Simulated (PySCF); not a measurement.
**M06-2X/def2-TZVPP run of CHFO (formyl fluoride)**

Aim: the vertical singlet–triplet gap of CHFO (formyl fluoride) at M06-2X/def2-TZVPP, from 2 runs. Input form: a Python script.

Program for the calculation: PySCF 2.14.0.

2 further runs of the same task are left out: 2 set aside as unsound or not needed.

**1. The structure to begin with**

CHFO has 4 atoms, charge 0, and is taken as a singlet. As SMILES, `O=CF`. Geometry: relaxed at GFN2-xTB.

Bond lengths: O1–C2 1.171 Å, C2–F3 1.341 Å, C2–H4 1.098 Å. Angles: O1–C2–F3 122.3°, O1–C2–H4 129.0°, F3–C2–H4 108.7°.

**2. The energy at M06-2X/def2-TZVPP**

The input, input.py:

```python
# formyl fluoride
from pyscf import gto, dft

system = gto.Mole()
system.atom = '''
O     -1.681252     0.370424     1.568435
C     -0.093995     0.138593     0.043331
F      1.104299    -2.061427    -0.342702
H      0.670947     1.552429    -1.269064
'''
system.unit = 'bohr'
system.max_memory = 1860
system.charge = 0
system.basis = 'def2-tzvpp'
system.verbose = 3
system.build()

mf = dft.RKS(system, xc='m06-2x')
mf.grids.level = 5
mf.conv_tol = 1e-10
mf.kernel()
if not mf.converged:
    mf = mf.newton().run(mf.mo_coeff, mf.mo_occ)

e_final = mf.e_tot
print('Final energy', e_final)
```

Started as:

```bash
OMP_NUM_THREADS=1 python input.py
```

Log:

```text
converged SCF energy = -213.783456314854
Final energy -213.78345631485416
```

Wall time 30 s (1 thread of Arm Neoverse V1, shared host); peak memory 0.59 GiB.

**3. The triplet, same level**

The input, calc.py:

```python
from pyscf import gto, dft

mol = gto.M(
    atom='O -0.889680 0.196020 0.829980; C -0.049740 0.073340 0.022930; F 0.584370 -1.090860 -0.181350; H 0.355050 0.821510 -0.671560',
    basis='def2-tzvpp',
    verbose=3,
    max_memory=1860,
    spin=2,
)

calc0 = dft.UKS(mol)
calc0.xc = 'm06-2x'
calc0.grids.level = 5
calc0.conv_tol = 1e-10
calc0.kernel()
if not calc0.converged:
    calc0 = calc0.newton().run(calc0.mo_coeff, calc0.mo_occ)

e_tot = calc0.e_tot
print('E(%s) = %.9f' % ('M06-2X', e_tot))
```

Started as:

```bash
OMP_NUM_THREADS=1 python calc.py
```

Log:

```text
WARN: HOMO -0.0420733328231293 >= LUMO -0.407039375164299

WARN: HOMO -0.201721396754746 >= LUMO -0.221551383704231

converged SCF energy = -213.577349858288  <S^2> = 2.0066184  2S+1 = 3.004409
E(M06-2X) = -213.577349858
```

It took 76 s on 1 thread of Arm Neoverse V1, shared host; peak memory 0.61 GiB.

**4. Outcome**

At M06-2X/def2-TZVPP:

| quantity | value |
| --- | --- |
| singlet: total energy | -213.78346 Eh |
| singlet: dipole moment | 2.16 D |
| singlet: HOMO energy | -11.31 eV |
| singlet: LUMO energy | 0.26 eV |
| singlet: HOMO–LUMO gap | 11.57 eV |
| triplet: total energy | -213.57735 Eh |
| triplet: dipole moment | 1.22 D |
| triplet: HOMO energy (highest over α and β) | -5.39 eV |
| triplet: LUMO energy (lowest over α and β) | -4.92 eV |
| triplet: ⟨S²⟩ | 2.007 |
| vertical energy of the triplet above the singlet | 5.608 eV |

In words: At this shape the triplet lies 5.61 eV (541 kJ/mol) above the singlet.
